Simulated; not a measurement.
Input (r2SCAN0/def2-TZVPD):

Input:
```yaml
crystal:
  periodic: [false, false, false]
  atoms:
    - {symbol: O, position_ang: [-0.00000000, -0.00000000, -0.67368277]}
    - {symbol: O, position_ang: [0.00000000, 0.00000000, 0.67368277]}
basis:
  gaussian:
    orbitals: def2-TZVPD
hamiltonian:
  xc: {name: r2SCAN0}
total_charge: -1
magnetization: {spin_polarized: true, initial_magnetization: 1}
output: {forces: true}
```

Output:

```
Functional definition: r2SCAN0
integrals: 0.01 GiB planned
368 factors; their error is unknown
mean field: 0.20 GiB planned
mean field evaluation 1: about -4086.7742 eV, gradient 2.8e1 eV
mean field evaluation 2: about -4086.6166 eV, gradient 3.1e1 eV
mean field evaluation 4: about -4089.8294 eV, gradient 4.2e-1 eV
mean field evaluation 8: about -4089.8450 eV, gradient 2.0e-2 eV
mean field evaluation 16: about -4089.8450 eV, gradient 1.7e-5 eV
mean field -4089.84497084 eV, -150.2990304820 hartree, gradient 1.7e-5 eV, S^2 0.762895; 0 other end points of the search recorded, 0 dependent functions left out
the calculation of the forces begins
reference -4089.84498639 eV, -150.2990310534 hartree; 9, 8 occupied and 71, 72 virtual orbitals, 368 factors
Total energy: -4089.84498639 eV, -150.2990310534 hartree
Atom 0 at    -0.000000    -0.000000    -0.673683 Å, force    -0.000000     0.000000     1.260192 eV/Å
Atom 1 at     0.000000     0.000000     0.673683 Å, force     0.000000    -0.000000    -1.260192 eV/Å
Dipole moment:     0.000000    -0.000000     0.000000 e Å
```
